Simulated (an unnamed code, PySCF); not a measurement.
Donors bound to In(F)3. Isolated molecules, 0 K electronic values unless said otherwise. One relaxed conformer stands for each flexible species; it need not be the lowest. Strings in code marks are SMILES. In the def2 sets, heavy atoms carry core potentials. Quantity: electronic binding energy of the ligand (relaxed singlet parts, no counterpoise or zero-point term). Level 1: PBE-D3(BJ)/def2-TZVP // PBE0-D4/def2-SVP (PySCF). Level 2: frozen-core CCSD(T)/def2-TZVPP // PBE0-D4/def2-SVP (unnamed code).

```csv
case,level 1 (kcal/mol),level 2 (kcal/mol)
H2O: [In(F)3(H2O)],23.2,24.6
CH3CN: [In(F)3(CH3CN)],23.4,26.8
O(CH3)2: [In(F)3(O(CH3)2)],24.6,withheld
CH3OH: [In(F)3(CH3OH)],24.8,27.9
NH3: [In(F)3(NH3)],33.4,36.0
```

Problem. Fit level 2 = a + b·x to the 4 complete rows by least squares, with x = level 1 in kcal/mol. Give a, b and the rms residual, and predict the withheld value.

Solution. Means of the 4 rows: x̄ = 26.2, ȳ = 28.825 kcal/mol. Σ(x − x̄)² = 70.64 and Σ(x − x̄)(y − ȳ) = 71.3, so b = 1.009 and a = ȳ − b·x̄ = 2.39 kcal/mol. The rms residual is 0.76 kcal/mol. At x = 24.6 the line gives 27.2 kcal/mol. The run for O(CH3)2: [In(F)3(O(CH3)2)] gave 29.5 kcal/mol, so the line is off by 2.3 kcal/mol, more than twice the rms residual.

Codes: unnamed code, PySCF.
